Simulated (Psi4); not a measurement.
**CH4BS (SMILES [BH]SC) at UB3LYP/6-31G(d) (Cartesian functions)**

Aim: the vertical doublet–quartet gap of CH4BS at UB3LYP/6-31G* (Cartesian functions), from 2 runs. 

The calculation is run with Psi4 1.11.

**1. The molecule**

CH4BS has 7 atoms, charge 0, and is taken as a doublet. As SMILES, `[BH]SC`. The shape is that of a GFN2-xTB optimisation. This is one conformer, not always the lowest.

Bond lengths: B1–S2 1.700 Å, S2–C3 1.866 Å, B1–H4 1.157 Å, C3–H5 1.084 Å, C3–H6 1.084 Å, C3–H7 1.084 Å. Angles: B1–S2–C3 105.5°, S2–B1–H4 128.1°, S2–C3–H5 108.9°, S2–C3–H6 109.2°, S2–C3–H7 106.8°, H5–C3–H6 110.8°, H5–C3–H7 110.4°, H6–C3–H7 110.6°.

**2. Energy and forces at UB3LYP/6-31G(d) (Cartesian functions)**

Input file job.dat:

```
memory 1.6 GB

molecule molecule1 {
  0 2
  B     -1.704520    -0.370370    -0.327470
  S     -0.280580    -0.951870     0.395930
  C      1.000390     0.374800     0.113830
  H     -2.739450    -0.884260    -0.381960
  H      1.216570     0.433990    -0.947150
  H      0.621480     1.320500     0.483530
  H      1.886100     0.077210     0.663290
  units angstrom
  symmetry c1
}

set {
  reference            uks
  puream               false
  e_convergence        1e-09
  d_convergence        1e-08
  scf_type             pk
  dft_radial_points    99
  dft_spherical_points 590
  maxiter              200
}

e_tot = gradient('b3lyp/6-31G*')
```

Started as:

```
$ psi4 job.dat job.out -n 1
```

job.out:

```text
[...]
  Running in c1 symmetry.
[...]
  Nuclear repulsion =   87.016693227217090
[...]
  Multiplicity = 2
[...]
  Nalpha       = 16
  Nbeta        = 15
[...]
    Number of basis functions: 57
[...]
   @UKS iter   1:  -463.34482482697717   -3.22281e-01   9.00959e-03 DIIS/ADIIS
[...]
   @UKS iter  13:  -463.49591248927521   -7.38964e-13   4.16320e-09 DIIS
[...]
   @S^2 Observed:                7.540033671E-01
[...]
    Orbital Energies [Eh]
    ---------------------
    Alpha Occupied:
       1A    -88.890221     2A    -10.220736     3A     -7.953593
       4A     -6.774603     5A     -5.917071     6A     -5.913228
       7A     -5.911424     8A     -0.790670     9A     -0.669858
      10A     -0.482229    11A     -0.441419    12A     -0.439988
      13A     -0.376524    14A     -0.343399    15A     -0.282420
      16A     -0.189302
    Alpha Virtual:
      17A     -0.036845    18A      0.040501    19A      0.105641
      20A      0.137405    21A      0.143803    22A      0.157997
      23A      0.213239    24A      0.321623    25A      0.360248
[...]
  @UKS Final Energy:  -463.49591248927521
   => Energetics <=
    Nuclear Repulsion Energy =             87.0166932272170897
    One-Electron Energy =                -808.9827535644400314
    Two-Electron Energy =                 288.0348448522892113
    DFT Exchange-Correlation Energy =     -29.5646970043414541
    Empirical Dispersion Energy =           0.0000000000000000
    VV10 Nonlocal Energy =                  0.0000000000000000
    Total Energy =                       -463.4959124892752129
[...]
 Multipole Moments:
 ------------------------------------------------------------------------------------
     Multipole            Electronic (a.u.)      Nuclear  (a.u.)        Total (a.u.)
 ------------------------------------------------------------------------------------
 L = 1.  Multiply by 2.5417464519 to convert [e a0] to [Debye]
 Dipole X            :         -2.7283054            3.2462323            0.5179269
 Dipole Y            :         -2.2679256            2.6061593            0.3382336
 Dipole Z            :          0.3201504           -0.3377306           -0.0175802
 Magnitude           :                                                    0.6188371
[...]
  -Total Gradient:
     Atom            X                  Y                   Z
    ------   -----------------  -----------------  -----------------
       1        0.004262942955    -0.015047206492     0.008742113309
       2       -0.019769756559     0.006195871895    -0.009246674307
       3        0.006528527702     0.005819648714    -0.000288516269
       4        0.014703195142     0.007591132186     0.000704920759
       5       -0.001590651528    -0.001153587261     0.003909223258
       6        0.000635829694    -0.004247347070    -0.001205190833
       7       -0.004769918086     0.000836320512    -0.002613184154
[...]
```

It took 14 s on 1 thread of Intel Xeon 6975P-C (Granite Rapids), shared host; peak memory 0.81 GiB.

**3. The quartet**

Input file job.json:

```json
{
 "schema_name": "qcschema_input",
 "schema_version": 1,
 "molecule": {
  "schema_name": "qcschema_molecule",
  "schema_version": 2,
  "symbols": ["B", "S", "C", "H", "H", "H", "H"],
  "geometry": [-3.22107597, -0.69989786, -0.61882861, -0.53021936, -1.79877361, 0.74819926, 1.89046312, 0.70826935, 0.21510752, -5.17681023, -1.67100922, -0.72179979, 2.29898411, 0.82012224, -1.7898541, 1.17442699, 2.49538335, 0.91373927, 3.56421244, 0.14590575, 1.25343644],
  "molecular_charge": 0,
  "molecular_multiplicity": 4,
  "fix_symmetry": "c1"
 },
 "driver": "gradient",
 "model": {
  "method": "b3lyp",
  "basis": "6-31G*"
 },
 "keywords": {
  "reference": "uks",
  "puream": false,
  "e_convergence": 1e-09,
  "d_convergence": 1e-08,
  "scf_type": "pk",
  "dft_radial_points": 99,
  "dft_spherical_points": 590,
  "maxiter": 200,
  "scf_properties": ["LOWDIN_CHARGES", "QUADRUPOLE", "MAYER_INDICES"]
 }
}
```

Started as:

```
$ psi4 --qcschema job.json -n 1 --memory 1600MB
```

stdout (excerpt; [...] marks lines left out):

```text
[...]
  Running in c1 symmetry.
[...]
  Nuclear repulsion =   87.016693282708445
[...]
  Multiplicity = 4
[...]
  Nalpha       = 17
  Nbeta        = 14
[...]
    Number of basis functions: 57
[...]
   @UKS iter   1:  -463.15006088334189   -1.27517e-01   9.40782e-03 DIIS/ADIIS
[...]
   @UKS iter  13:  -463.31910765229179   -2.21689e-12   5.74280e-09 DIIS
[...]
   @S^2 Observed:                3.759324554E+00
[...]
    Orbital Energies [Eh]
    ---------------------
    Alpha Occupied:
       1A    -88.970873     2A    -10.245042     3A     -8.029949
       4A     -6.703650     5A     -6.000129     6A     -5.990213
       7A     -5.985339     8A     -0.843743     9A     -0.709037
      10A     -0.501491    11A     -0.478533    12A     -0.455286
      13A     -0.394600    14A     -0.364600    15A     -0.348660
      16A     -0.165934    17A     -0.106102
    Alpha Virtual:
      18A      0.005617    19A      0.087017    20A      0.118880
      21A      0.124200    22A      0.136462    23A      0.226443
      24A      0.294692    25A      0.321652    26A      0.340674
[...]
  @UKS Final Energy:  -463.31910765229179
   => Energetics <=
    Nuclear Repulsion Energy =             87.0166932827084452
    One-Electron Energy =                -807.8410212371261423
    Two-Electron Energy =                 287.0705545250086743
    DFT Exchange-Correlation Energy =     -29.5653342228828180
    Empirical Dispersion Energy =           0.0000000000000000
    VV10 Nonlocal Energy =                  0.0000000000000000
    Total Energy =                       -463.3191076522917911
[...]
 Multipole Moments:
[...]
  -Total Gradient:
     Atom            X                  Y                   Z
    ------   -----------------  -----------------  -----------------
       1        0.064044660860    -0.039368706129     0.039558786232
       2       -0.083958468597     0.020838179027    -0.036531959263
       3        0.002402638819     0.019186865968    -0.011266986627
       4        0.013003161564     0.007090659833     0.000618508374
       5        0.003203260402    -0.001780153037     0.009602541496
       6        0.007430555171    -0.006906718010     0.000174051881
       7       -0.006125757340     0.000935405544    -0.002152661255
[...]
```

The result, in JSON:

```text
{
 "driver": "gradient",
 "model": {
  "method": "b3lyp",
  "basis": "6-31G*"
 },
 "success": true,
 "return_result": [0.06404466086028066, -0.03936870612889602, 0.03955878623234325, -0.08395846859684691, 0.020838179027331302, -0.036531959262644506, 0.0024026388194041473, 0.019186865967604484, -0.011266986626985652, 0.013003161563616472, 0.007090659832888063, 0.0006185083742229975, 0.003203260402176944, -0.0017801530368549805, 0.009602541495830091, 0.007430555171010586, -0.006906718009788176, 0.00017405188149632878, -0.00612575734037879, 0.0009354055436380029, -0.002152661255304694],
 "properties": {
  "calcinfo_nbasis": 57,
  "calcinfo_nmo": 57,
  "calcinfo_nalpha": 17,
  "calcinfo_nbeta": 14,
  "calcinfo_natom": 7,
  "nuclear_repulsion_energy": 87.01669328270845,
  "return_energy": -463.3191076522918,
  "return_gradient": [0.06404466086028066, -0.03936870612889602, 0.03955878623234325, -0.08395846859684691, 0.020838179027331302, -0.036531959262644506, 0.0024026388194041473, 0.019186865967604484, -0.011266986626985652, 0.013003161563616472, 0.007090659832888063, 0.0006185083742229975, 0.003203260402176944, -0.0017801530368549805, 0.009602541495830091, 0.007430555171010586, -0.006906718009788176, 0.00017405188149632878, -0.00612575734037879, 0.0009354055436380029, -0.002152661255304694],
  "scf_one_electron_energy": -807.8410212371261,
  "scf_two_electron_energy": 287.0705545250087,
  "scf_xc_energy": -29.565334222882818,
  "scf_dipole_moment": [1.5822474177723176, 0.07924683486054729, 0.4245835047180392],
  "scf_total_energy": -463.3191076522918,
  "scf_total_gradient": [0.06404466086028066, -0.03936870612889602, 0.03955878623234325, -0.08395846859684691, 0.020838179027331302, -0.036531959262644506, 0.0024026388194041473, 0.019186865967604484, -0.011266986626985652, 0.013003161563616472, 0.007090659832888063, 0.0006185083742229975, 0.003203260402176944, -0.0017801530368549805, 0.009602541495830091, 0.007430555171010586, -0.006906718009788176, 0.00017405188149632878, -0.00612575734037879, 0.0009354055436380029, -0.002152661255304694],
  "scf_iterations": 13
 }
}
```

Run time: 15 s. Hardware: 1 thread of Intel Xeon 6975P-C (Granite Rapids), shared host; peak memory 0.81 GiB.

**4. Results**

Level: UB3LYP/6-31G* (Cartesian functions).

| quantity | value |
| --- | --- |
| doublet: total energy | -463.49591 Eh |
| doublet: dipole moment | 1.57 D |
| doublet: HOMO energy (highest over α and β) | -5.15 eV |
| doublet: LUMO energy (lowest over α and β) | -1.55 eV |
| doublet: ⟨S²⟩ | 0.754 |
| doublet: largest force on an atom | 1.167 eV/Å |
| quartet: total energy | -463.31911 Eh |
| quartet: dipole moment | 4.17 D |
| quartet: HOMO energy (highest over α and β) | -2.89 eV |
| quartet: ⟨S²⟩ | 3.759 |
| quartet: largest force on an atom | 4.829 eV/Å |
| vertical energy of the quartet above the doublet | 4.811 eV |

**Reading.** At this shape the quartet lies 4.81 eV (464 kJ/mol) above the doublet. The largest force (doublet) is 1.17 eV/Å: the shape isn't a stationary point for this species at this level.
